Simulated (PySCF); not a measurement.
Isomers of C5H8S. Level of theory: PySCF 2.14.0, density-fitted response routines, TDDFT CAM-B3LYP/def2-SVPD, vertical, gas phase, core orbitals frozen in the response. Geometries: GFN2-xTB; one conformer of each isolated species. Triplets are in the Tamm–Dancoff approximation. 'Strongest' means the level of largest summed f among the lowest 8 singlets; it needn't be the same kind of state in each.

**Question.** Rank by computed lowest singlet excitation energy, lowest first.
A. `C[C@@H]1CCC1=S`
B. `CCC(C)=C=S`
C. `C1=CSCCC1`
D. `C=C1CC(S)C1`

**Answer.** B (2.25 eV), A (2.52 eV), C (5.22 eV), D (5.50 eV).

```json
{"SMILES": "CCC(C)=C=S", "S1 (eV)": "2.25", "strongest (eV)": "6.50", "HOMO (eV)": "-7.22", "f (strongest)": "0.40", "f (S1)": "0.000", "T1 (eV)": "1.91", "S1 mainly": "H→L (99%)"}
{"SMILES": "C[C@@H]1CCC1=S", "S1 (eV)": "2.52", "strongest (eV)": "5.60", "HOMO (eV)": "-7.64", "f (strongest)": "0.22", "f (S1)": "0.000", "T1 (eV)": "2.09", "S1 mainly": "H→L (98%)"}
{"SMILES": "C1=CSCCC1", "S1 (eV)": "5.22", "strongest (eV)": "5.80", "HOMO (eV)": "-7.19", "f (strongest)": "0.09", "f (S1)": "0.032", "T1 (eV)": "3.84", "S1 mainly": "H→L (64%)"}
{"SMILES": "C=C1CC(S)C1", "S1 (eV)": "5.50", "strongest (eV)": "6.83", "HOMO (eV)": "-8.17", "f (strongest)": "0.30", "f (S1)": "0.005", "T1 (eV)": "4.26", "S1 mainly": "H→L+1 (52%)"}
```

H and L stand for HOMO and LUMO.

- `CCC(C)=C=S`: Löwdin shares by element: HOMO sulfur 44%, carbon 43% or more; LUMO carbon 50% or more, sulfur 42%.
- `C[C@@H]1CCC1=S`: S1 has the pattern of n→π* at C=S.
- `C1=CSCCC1`: Löwdin shares by element: HOMO sulfur 47%, carbon 42% or more; LUMO carbon 33% or more, sulfur 21% (atoms not listed hold the other 46%).
- `C=C1CC(S)C1`: Löwdin shares by element: HOMO sulfur 73%, carbon 14% or more, hydrogen 6% or more; LUMO carbon 47% or more, sulfur 11% (atoms not listed hold the other 42%).

Time and hardware: 4 timed runs behind this (TDDFT CAM-B3LYP/def2-SVPD; inputs of 14 atoms) took 29 to 92 s of wall time each, on one thread of various Arm Neoverse and Intel Xeon processors (where recorded). Some hosts were shared with other jobs, which can slow a run.
